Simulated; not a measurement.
Polycrystal shear modulus (GPa) of solids drawn from the class of carbides, at two levels: PBE (PAW), and r²SCAN (PAW).

```csv
solid,PBE,r²SCAN
4H SiC,185,202
rock-salt ZrC,162,172
antifluorite Mg₂C (high-pressure phase),78.5,88.6
rock-salt TiC,179,194
rock-salt HfC,181,195
hexagonal WC,283,?
```

Problem. Estimate the withheld r²SCAN value from the other rows.

Solution. One way: carry over the typical ratio. The ratios r²SCAN / PBE of the other rows, in order: 1.062, 1.077, 1.084, 1.092, 1.129; median 1.084. Hexagonal WC: 283 × 1.084 = 307 GPa; the run gives 298 GPa. The ratios spread from 1.062 to 1.129, so such an estimate is rough. Hexagonal WC lies outside that spread.

Over all 6 rows r²SCAN is the larger in 6.

Database compounds that came out metallic weren't drawn.

The program's runs of these crystals have no spin polarisation.

Spin–orbit coupling is left out, also for the solids with elements from indium on (rock-salt HfC, hexagonal WC); its size isn't shown.

Each level is taken at its own relaxed cell. The program's density-functional and Hartree–Fock values are scalar-relativistic unless marked +SOC, with PAW data made under PBE.
